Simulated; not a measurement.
Input (B3LYP-D3(BJ)/def2-TZVP):

Input:
```yaml
crystal:
  periodic: [false, false, false]
  atoms:
    - {symbol: C, position_ang: [-0.24763370, 0.51238116, 0.00481229]}
    - {symbol: O, position_ang: [-0.06295486, 1.69790531, 0.03055770]}
    - {symbol: O, position_ang: [-1.47717627, -0.02286773, -0.01119525]}
    - {symbol: H, position_ang: [-2.15065900, 0.67487451, 0.00157528]}
    - {symbol: C, position_ang: [0.81598897, -0.54683303, -0.01141023]}
    - {symbol: H, position_ang: [1.79761362, -0.08452079, -0.02283331]}
    - {symbol: H, position_ang: [0.70829391, -1.17434811, 0.87006136]}
    - {symbol: H, position_ang: [0.68471736, -1.17406679, -0.88961044]}
basis:
  gaussian:
    orbitals: def2-TZVP
hamiltonian:
  xc: b3lyp
  dispersion: d3bj
relax: {f_tol: 0.002, max_steps: 150}
```

End of the output:

```
mean field: 0.53 GiB planned
mean field evaluation 64: about -6236.5607 eV, gradient 1.9e-4 eV
mean field -6236.56068816 eV, -229.1893779970 hartree, gradient 1.4e-5 eV, S^2 0.000000; 1 other end points of the search recorded, 0 dependent functions left out
the calculation of the forces begins
reference -6236.56090414 eV, -229.1893859342 hartree; 16, 16 occupied and 132, 132 virtual orbitals, 838 factors
Total energy: -6236.75181538 eV, -229.1964017929 hartree
Atom 0 at    -0.253303     0.509371     0.003557 Å, force    -0.000036    -0.000178    -0.000136 eV/Å
Atom 1 at    -0.073531     1.698230     0.023039 Å, force    -0.000083     0.000188    -0.000411 eV/Å
Atom 2 at    -1.493858    -0.037588    -0.006538 Å, force    -0.000063     0.000249     0.000220 eV/Å
Atom 3 at    -2.125917     0.698219     0.005224 Å, force    -0.000044    -0.000072     0.000271 eV/Å
Atom 4 at     0.814125    -0.546040    -0.011254 Å, force     0.000100    -0.000053     0.000040 eV/Å
Atom 5 at     1.792104    -0.074417    -0.017088 Å, force     0.000099     0.000043     0.000313 eV/Å
Atom 6 at     0.711964    -1.185805     0.866406 Å, force    -0.000241    -0.000250     0.000035 eV/Å
Atom 7 at     0.696607    -1.179445    -0.891388 Å, force     0.000268     0.000073    -0.000332 eV/Å
Dipole moment:    -0.068671    -0.351575    -0.004941 e Å
```
